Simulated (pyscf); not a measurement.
[F–Mo(F)(F)=S]• + HF → [F–Mo(F)(F)(F)–SH]•, an addition across a multiple bond or ene-type step (doublet surface; F–H broken, H–S, F–Mo formed). PySCF, gas phase, ωB97X-D3(BJ)/def2-SVP geometries. Energies in kcal/mol from the separated reactants.

Small-basis levels: PySCF, no dispersion term, spherical d functions. Open shells are spin-unrestricted. 

**Question.** In single points B3LYP/LANL2DZ puts the saddle at 7.0 kcal/mol and the reaction energy at -14.6 kcal/mol. Should these be trusted to within a few kcal/mol? Compare with ωB97M-D3(BJ)/def2-TZVP.

**Answer.** ωB97M-D3(BJ)/def2-TZVP gives ΔE‡ = 0.0 kcal/mol and ΔE = -21.8 kcal/mol. B3LYP/LANL2DZ lies 7.0 kcal/mol over it in the barrier and 7.2 kcal/mol over it in the reaction energy, so on this step it does not hold to within 3.0 kcal/mol. ωB97M-D3(BJ)/def2-TZVP has limits of its own. On the reactant side the descent ends in an adduct with a F–Mo contact, 8.1 kcal/mol under the separated species and 6.3 kcal/mol under the saddle at ωB97X-D3(BJ)/def2-TZVP. What is counted as formed (F–Mo) is already present as a longer contact in the reactant adduct; forming that adduct is a step of its own. One saddle was located; it need not be the lowest between these sides. Open-shell species with a d-block atom are single-reference here; other states, and whether the spin sits on metal or ligand, were not checked. In the def2 sets elements past Kr carry core potentials, without spin-orbit coupling.
